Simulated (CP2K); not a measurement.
# CF (SMILES [C]F): PM3

What is the vertical doublet–quartet gap of CF at PM3? 

The calculation is run with CP2K 2026.2.

6 further runs of the same task are left out: 3 that didn't finish, 3 set aside as unsound or not needed.

### 1 The molecule

CF: 2 atoms, total charge 0, spin state doublet. As SMILES, `[C]F`. The coordinates come from a PBE0-D4/def2-TZVP relaxation.

Bond lengths: C1–F2 1.268 Å.

### 2 A single-point energy at PM3

Input file gas.inp:

```
&GLOBAL
  PROJECT_NAME gas
  RUN_TYPE ENERGY
  PRINT_LEVEL MEDIUM
&END GLOBAL

&FORCE_EVAL
  METHOD QS
  &DFT
    MULTIPLICITY 2
    UNRESTRICTED_KOHN_SHAM T
    ! Quickstep
    &QS
      METHOD PM3
      EPS_DEFAULT 1.0E-10
      &SE
        &COULOMB
          CUTOFF [angstrom] 50
          RC_RANGE [angstrom] 0
        &END COULOMB
        &EXCHANGE
          CUTOFF [angstrom] 50
          RC_RANGE [angstrom] 0
        &END EXCHANGE
      &END SE
    &END QS
    &POISSON
      PERIODIC NONE
      POISSON_SOLVER ANALYTIC
    &END POISSON
    &SCF
      SCF_GUESS ATOMIC
      EPS_SCF 1.0E-07
      MAX_SCF 80
      ADDED_MOS 2
      &DIAGONALIZATION
        ALGORITHM STANDARD
      &END DIAGONALIZATION
      &MIXING
        METHOD DIRECT_P_MIXING
        ALPHA 0.4
      &END MIXING
    &END SCF
    &PRINT
      &MOMENTS
        PERIODIC F
        REFERENCE COM
        MAX_MOMENT 1
      &END MOMENTS
      &MO ON
        ENERGIES T
        OCCUPATION_NUMBERS T
        NDIGITS 6
        &EACH
          QS_SCF 0
        &END EACH
        ADD_LAST NUMERIC
      &END MO
      &HIRSHFELD OFF
      &END HIRSHFELD
    &END PRINT
  &END DFT
  ! atoms, cell and kinds
  &SUBSYS
    ! vacuum box
    &CELL
      ABC 10 10 11.3
      PERIODIC NONE
    &END CELL
    &COORD
      C      0.000000     0.000000     0.003080
      F      0.000000     0.000000     1.271320
    &END COORD
    &TOPOLOGY
      &CENTER_COORDINATES
      &END CENTER_COORDINATES
    &END TOPOLOGY
  &END SUBSYS
&END FORCE_EVAL
```

Started as:

```sh
OMP_NUM_THREADS=1 cp2k.psmp gas.inp > gas.out
```

The program printed:

```text
CP2K| version string:                                       CP2K version 2026.2
[...]
 GLOBAL| Method name                                                        CP2K
[...]
 GLOBAL| Run type                                                         ENERGY
[...]
                             - Atoms:                                          2
[...]
                             - Spherical basis functions:                      8
[...]
 Number of electrons:                                                          6
[...]
     1 P_Mix/Diag. 0.40E+00    0.0     0.50000000       -18.8034729558 -1.88E+01
[...]
    16 DIIS/Diag.  0.78E-07    0.0     0.00000010       -20.3831278911 -1.78E-14
  *** SCF run converged in    16 steps ***
  Core-core repulsion energy [eV]:                            230.60819456142076
  Core Hamiltonian energy [eV]:                              -939.05478654736055
  Two-electron integral energy [eV]:                          307.58694948930020
  Electronic energy [eV]:                                    -785.26131180271045
  Total energy [eV]:                                         -554.65311724128969
  Atomic reference energy [eV]:                               556.97672505051912
  Heat of formation [kcal/mol]:                                53.58367327273568
[...]
 SE_DIPOLE| Moment [Debye]          0.00000000      -0.00000000      -0.60054261
 SE_DIPOLE| Derivative [a.u.]       0.00000000       0.00000000       0.00000000
 ENERGY| Total FORCE_EVAL ( QS ) energy [hartree]            -20.383127891073862
[...]
```

It took 0.24 s on 1 thread of Arm Neoverse V2, shared host.

### 3 The quartet

Input file qs.inp:

```
&GLOBAL
  PROJECT qs
  RUN_TYPE ENERGY
  PRINT_LEVEL MEDIUM
&END GLOBAL

&FORCE_EVAL
  METHOD QUICKSTEP
  &DFT
    CHARGE 0
    MULTIPLICITY 4
    UKS T
    &QS
      METHOD PM3
      EPS_DEFAULT 1.0E-10
      &SE
        &COULOMB
          CUTOFF [angstrom] 50
          RC_RANGE [angstrom] 0
        &END COULOMB
        &EXCHANGE
          CUTOFF [angstrom] 50
          RC_RANGE [angstrom] 0
        &END EXCHANGE
      &END SE
    &END QS
    ! no periodic images
    &POISSON
      PERIODIC NONE
      POISSON_SOLVER ANALYTIC
    &END POISSON
    &SCF
      SCF_GUESS ATOMIC
      EPS_SCF 1.0E-07
      MAX_SCF 80
      ADDED_MOS 2
      &DIAGONALIZATION
        ALGORITHM STANDARD
      &END DIAGONALIZATION
      &MIXING
        METHOD DIRECT_P_MIXING
        ALPHA 0.4
      &END MIXING
    &END SCF
    &PRINT
      &MOMENTS
        PERIODIC F
        REFERENCE COM
        MAX_MOMENT 1
      &END MOMENTS
      &MO ON
        ENERGIES T
        OCCUPATION_NUMBERS T
        NDIGITS 6
        &EACH
          QS_SCF 0
        &END EACH
        ADD_LAST NUMERIC
      &END MO
      &HIRSHFELD OFF
      &END HIRSHFELD
    &END PRINT
  &END DFT
  ! structure
  &SUBSYS
    &CELL
      ABC [angstrom] 10 10 11.3
      PERIODIC NONE
    &END CELL
    &COORD
      C      0.000000     0.000000     0.003080
      F      0.000000     0.000000     1.271320
    &END COORD
    &TOPOLOGY
      &CENTER_COORDINATES
      &END CENTER_COORDINATES
    &END TOPOLOGY
  &END SUBSYS
&END FORCE_EVAL
```

Started as:

```sh
OMP_NUM_THREADS=1 cp2k.psmp qs.inp > qs.out
```

The program printed:

```text
CP2K| version string:                                       CP2K version 2026.2
[...]
 GLOBAL| Method name                                                        CP2K
[...]
 GLOBAL| Run type                                                         ENERGY
[...]
 *** WARNING in qs_environment.F:2210 :: More added MOs requested than     ***
 *** available. The full set of unoccupied MOs will be used. Use           ***
 *** 'ADDED_MOS -1' to always use all available MOs and to get rid of this ***
[...]
                             - Atoms:                                          2
[...]
                             - Spherical basis functions:                      8
[...]
 Number of electrons:                                                          7
[...]
     1 P_Mix/Diag. 0.40E+00    0.0     0.50000000       -18.8034729558 -1.88E+01
[...]
    20 DIIS/Diag.  0.13E-06    0.0     0.00000009       -20.2974301627 -1.07E-14
  *** SCF run converged in    20 steps ***
  Core-core repulsion energy [eV]:                            230.60819456142076
  Core Hamiltonian energy [eV]:                              -925.98789489548301
  Two-electron integral energy [eV]:                          286.11707374891802
  Electronic energy [eV]:                                    -782.92935802102397
  Total energy [eV]:                                         -552.32116345960321
  Atomic reference energy [eV]:                               556.97672505051912
  Heat of formation [kcal/mol]:                               107.35980925776731
[...]
 SE_DIPOLE| Moment [Debye]          0.00000000      -0.00000000       0.61955857
 SE_DIPOLE| Derivative [a.u.]       0.00000000       0.00000000       0.00000000
 ENERGY| Total FORCE_EVAL ( QS ) energy [hartree]            -20.297430162726812
[...]
```

Wall time 0.24 s (1 thread of Arm Neoverse V2, shared host).

### 4 Summary of results

At PM3:

```
                                        quantity           value
                           doublet: total energy    -20.38313 Eh
                          doublet: dipole moment          0.60 D
     doublet: HOMO energy (highest over α and β)        -9.27 eV
      doublet: LUMO energy (lowest over α and β)        -1.17 eV
                      doublet: heat of formation   53.6 kcal/mol
                           quartet: total energy    -20.29743 Eh
                          quartet: dipole moment          0.62 D
     quartet: HOMO energy (highest over α and β)       -10.66 eV
      quartet: LUMO energy (lowest over α and β)        -3.44 eV
                      quartet: heat of formation  107.4 kcal/mol
vertical energy of the quartet above the doublet        2.332 eV
```

What this shows: At this shape the quartet lies 2.33 eV (54 kcal/mol) above the doublet.
